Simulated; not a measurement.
**H3O+ (singlet): inputs that go wrong at distance O1–H4 = 1.182 Å**

2 inputs are run for H3O+ (singlet) as typed; the log has to tell whether the result can be used and what must change.

Computed with an electronic-structure code, Gaussian basis. Level: the settings change from run to run.

22 further runs of the same task are left out: 2 for a known fault of the program, 11 that didn't finish, 9 set aside as unsound or not needed.

**1. What is computed**

The geometry derives from a PBE0/def2-TZVP stationary point (not a proven minimum). One bond is set to the value named and the two fragments are kept rigid.

4 atoms, charge 1, spin multiplicity 1.

Atoms are counted from 1 here; the program's logs count them from 0.

Bond lengths: O1–H2 0.978 Å, O1–H3 0.978 Å, O1–H4 1.182 Å. Angles: H2–O1–H3 113.0°, H2–O1–H4 113.0°, H3–O1–H4 113.0°.

Coordinates:

```csv
atom,x (Å),y (Å),z (Å)
O1,0.00524,0.00897,-0.04484
H2,0.94611,0.02324,0.22239
H3,-0.47847,0.81849,0.21508
H4,-0.55076,-0.98409,0.27425
```

**2. Attempt 1**

in.yaml

```yaml
crystal:
  periodic: [false, false, false]
  atoms:
    - {symbol: O, position_ang: [0.005236, 0.008968, -0.044838]}
    - {symbol: H, position_ang: [0.946110, 0.023241, 0.222390]}
    - {symbol: H, position_ang: [-0.478466, 0.818493, 0.215085]}
    - {symbol: H, position_ang: [-0.550764, -0.984092, 0.274253]}
basis:
  gaussian: {orbitals: 6-31G}
total_charge: 1
hamiltonian: {xc: r2scan}
correlation: {method: sc_nevpt2, electrons: outside_noble_gas, active_space: {window: {electrons: 2, orbitals: 2}}}
scf: {lower_state_search: light}
```

Command:

```console
dft run in.yaml --threads 1 --pin off --events-out ev --progress --plain --max-ram 2393MiB
```

The program printed:

```text
Error: invalid value for `correlation.active_space`: it starts from restricted Hartree–Fock orbitals; set hamiltonian.xc: hf without magnetization.spin_polarized
```

Wall time 0.03 s (1 thread of Arm Neoverse V1, shared host).

Diagnosis: The run was refused. An active space is asked on a functional's orbitals. Cure: start from Hartree-Fock.

**3. Attempt 2**

in.yaml

```yaml
crystal:
  periodic: [false, false, false]
  atoms:
    - {symbol: O, position_ang: [0.005236, 0.008968, -0.044838]}
    - {symbol: H, position_ang: [0.946110, 0.023241, 0.222390]}
    - {symbol: H, position_ang: [-0.478466, 0.818493, 0.215085]}
    - {symbol: H, position_ang: [-0.550764, -0.984092, 0.274253]}
basis:
  gaussian: {orbitals: 6-31G}
total_charge: 1
hamiltonian: {xc: pbe0}
correlation: {method: sc_nevpt2, electrons: outside_noble_gas, active_space: {window: {electrons: 2, orbitals: 2}}}
accuracy: high
```

Same command.

The program printed:

```text
Error: invalid value for `correlation.active_space`: it starts from restricted Hartree–Fock orbitals; set hamiltonian.xc: hf without magnetization.spin_polarized
```

Wall time 0.03 s (1 thread of Arm Neoverse V1, shared host).

Diagnosis: The run was refused. An active space is asked on a functional's orbitals. To mend it, start from Hartree-Fock.

**4. Summary**

```csv
attempt,level,ended,cause,time
1,"NEVPT2(2,2)/6-31G",refused,an active space is asked on a functional's orbitals,0.03 s
2,"NEVPT2(2,2)/6-31G",refused,an active space is asked on a functional's orbitals,0.03 s
```

2 refused.
